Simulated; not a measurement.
Input for the program: U-B3LYP/cc-pVTZ on H2O (SMILES O), a point of a bond scan (R = 3.081 Å).

Input:
```yaml
crystal:
  periodic: [false, false, false]
  atoms:
    - {symbol: O, position_ang: [-0.00055017, 0.11688585, 0.00000000]}
    - {symbol: H, position_ang: [-2.43977020, -1.76481037, 0.00000000]}
    - {symbol: H, position_ang: [0.76720777, -0.46394262, 0.00000000]}
basis:
  gaussian:
    orbitals: cc-pVTZ
hamiltonian:
  xc: {name: B3LYP}
magnetization: {spin_polarized: true, initial_magnetization: 0}
```

The head of its log:

```
Functional definition: B3LYP
[...]
integrals: 0.00 GiB planned
287 factors; their error is unknown
mean field: 0.10 GiB planned
mean field evaluation 1: about -2059.0432 eV, gradient 5.0e1 eV
mean field evaluation 2: about -1933.2568 eV, gradient 1.2e2 eV
```

Q: Predict the final total energy.

A: -76.2674 hartree. Its determinant has ⟨S²⟩ = 0.99, a mixture of spin states.
